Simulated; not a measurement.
**CH₅ClSi (built from SMILES C[SiH2]Cl): a barrier at many levels of theory**

How high is the barrier of this step (Cl2–H4 formed, Si1–Cl2 broken, C3–H4 broken), and how far do cheaper methods land from CCSD(T)?

Program: an electronic-structure code, Gaussian basis. Level of theory: single points in def2-TZVPP on PBE0-D4/def2-TZVP structures. These are calculated values, not measurements.

Levels: SPW92, PBE-D4, BLYP-D4, r2SCAN-D4, B97M-V, PBE0-D4, B3LYP-D4, r2SCAN0-D4, BHLYP-D4, CAM-B3LYP-D4, wB97X-V, wB97M-V, B2PLYP, PBE-QIDH, RPA on PBE, Hartree-Fock, MP2, CCSD, CCSD(T). The reference is CCSD(T) at the basis limit, from triple and quadruple zeta. Zero-point energies come from PBE0-D4 vibrations.

Cores are frozen in the correlated methods. B3LYP uses VWN-RPA correlation. B2PLYP carries no dispersion term here.

42 further runs of the same task are left out: 42 set aside as unsound or not needed.

## (1) The three structures

Charge 0, multiplicity 1. The folders r, ts and p hold the start, the saddle and the end; their coordinates stand in the first inputs.

```
   pair  r (Å)  ts (Å)  p (Å)
 Cl2–H4  3.387   1.448  1.308
Si1–Cl2  2.062   2.841  3.997
  C3–H4  1.092   1.717  2.143
```

## (2) SPW92/def2-TZVPP

The input, r/in.yaml:

```yaml
crystal:
  periodic: [false, false, false]
  atoms:
    - {symbol: Si, position_ang: [-0.375382, -0.555265, -0.526803]}
    - {symbol: Cl, position_ang: [0.555410, -0.256664, -2.342425]}
    - {symbol: C, position_ang: [0.342999, 0.596684, 0.740063]}
    - {symbol: H, position_ang: [1.412690, 0.416698, 0.864398]}
    - {symbol: H, position_ang: [-1.823581, -0.306920, -0.729502]}
    - {symbol: H, position_ang: [-0.164574, -1.975186, -0.153406]}
    - {symbol: H, position_ang: [-0.147379, 0.443357, 1.705480]}
    - {symbol: H, position_ang: [0.199818, 1.637296, 0.442195]}
basis:
  gaussian: {orbitals: def2-TZVPP}
hamiltonian: {xc: lda}
```

The input, ts/in.yaml:

```yaml
crystal:
  periodic: [false, false, false]
  atoms:
    - {symbol: Si, position_ang: [-0.786504, -0.518889, -0.111463]}
    - {symbol: Cl, position_ang: [1.464466, -0.125126, -1.799954]}
    - {symbol: C, position_ang: [0.085035, 0.547726, 0.916311]}
    - {symbol: H, position_ang: [1.039543, 0.336750, -0.495070]}
    - {symbol: H, position_ang: [-1.757822, -0.039079, -1.112830]}
    - {symbol: H, position_ang: [-0.623581, -1.983843, -0.055635]}
    - {symbol: H, position_ang: [0.708862, 0.172330, 1.719562]}
    - {symbol: H, position_ang: [-0.129999, 1.610131, 0.939080]}
basis:
  gaussian: {orbitals: def2-TZVPP}
hamiltonian: {xc: lda}
```

The input, p/in.yaml:

```yaml
crystal:
  periodic: [false, false, false]
  atoms:
    - {symbol: Si, position_ang: [-1.118269, -0.598252, 0.098683]}
    - {symbol: Cl, position_ang: [2.288610, 0.385287, -1.744788]}
    - {symbol: C, position_ang: [0.007895, 0.452804, 0.824102]}
    - {symbol: H, position_ang: [1.335071, 0.314493, -0.852736]}
    - {symbol: H, position_ang: [-2.188768, -0.114322, -0.795922]}
    - {symbol: H, position_ang: [-1.051732, -2.064108, 0.263904]}
    - {symbol: H, position_ang: [0.781921, 0.094420, 1.493693]}
    - {symbol: H, position_ang: [-0.054726, 1.529678, 0.713065]}
basis:
  gaussian: {orbitals: def2-TZVPP}
hamiltonian: {xc: lda}
```

Each run has its own folder and the same command.

On the command line:

```console
> dft run in.yaml --threads 2 --pin off --events-out ev --progress --plain --max-ram 4352MiB
```

Further steps of the session: PBE-D4/def2-TZVPP; BLYP-D4/def2-TZVPP; r2SCAN-D4/def2-TZVPP; B97M-V/def2-TZVPP; PBE0-D4/def2-TZVPP; B3LYP-D4/def2-TZVPP; r2SCAN0-D4/def2-TZVPP; BHLYP-D4/def2-TZVPP; CAM-B3LYP-D4/def2-TZVPP; wB97X-V/def2-TZVPP; wB97M-V/def2-TZVPP; B2PLYP/def2-TZVPP; PBE-QIDH/def2-TZVPP; RPA on PBE/def2-TZVPP; CCSD(T)/def2-TZVPP; MP2/def2-QZVPP; Vibrations of the start structure; Vibrations of the end structure.

What does the calculation give? Wanted: barrier, CCSD(T)/CBS; reverse barrier, CCSD(T)/CBS; step energy, CCSD(T)/CBS; barrier with zero-point energy; step energy with zero-point energy; imaginary mode at the saddle; largest T1 diagnostic.

**Answer**, as computed:

| quantity | value |
| --- | --- |
| barrier, CCSD(T)/CBS | 82.9 kcal/mol |
| reverse barrier, CCSD(T)/CBS | 9.1 kcal/mol |
| step energy, CCSD(T)/CBS | +73.8 kcal/mol |
| barrier with zero-point energy | 77.9 kcal/mol |
| step energy with zero-point energy | +69.8 kcal/mol |
| imaginary mode at the saddle | 590i cm⁻¹ |
| largest T1 diagnostic | 0.013 |

What this shows: Among the functionals wB97M-V lands nearest to CCSD(T)/CBS (-0.2 kcal/mol) and SPW92 farthest (-11.0 kcal/mol). CAM-B3LYP-D4 is as near within the digits shown. Mean unsigned error by rung: LDA 11.0, GGA 9.6, meta-GGA 2.2, hybrid 2.7, range-separated hybrid 0.9, double hybrid 1.7 kcal/mol. PBE-D4 gives a barrier 9.4 kcal/mol too low, outside chemical accuracy (1 kcal/mol). Every functional without exact exchange puts the barrier too low, the usual mark of self-interaction error, which favours the spread-out density of a saddle. The barrier rises with the share of exact exchange, from BLYP-D4 through B3LYP-D4 to BHLYP-D4 (-9.9, -4.1, +3.5 kcal/mol). Hartree-Fock, with no correlation, is off by +13.3 kcal/mol. Zero-point motion lowers the barrier by 5.0 kcal/mol. The restricted Hartree–Fock reference is unstable towards an unrestricted one at one or more of these structures.

Timing: 98 of the runs behind this (inputs of 2 to 8 atoms) took 0.15 to 61 s of wall time each (median 2 s), on 2 threads of Arm Neoverse V2. Among them: CCSD(T)/def2-QZVPP (2 atoms), 0.8 s; BHLYP-D4/def2-TZVPP (5 runs, 2 to 8 atoms), 0.2 to 1.9 s each; PBE0-D4/def2-TZVPP (5 runs, 2 to 8 atoms), 0.2 to 2.2 s each; wB97X-V/def2-TZVPP (5 runs, 2 to 8 atoms), 0.55 to 6 s each; MP2/def2-QZVPP (4 runs, 6 to 8 atoms), 3.7 to 12 s each; PBE0-D4/def2-TZVP vibrational analysis (5 runs, 2 to 8 atoms), 1.4 to 61 s each. The times give a sense of scale, and aren't a controlled comparison. The hosts were shared with other jobs. The program was a development build.
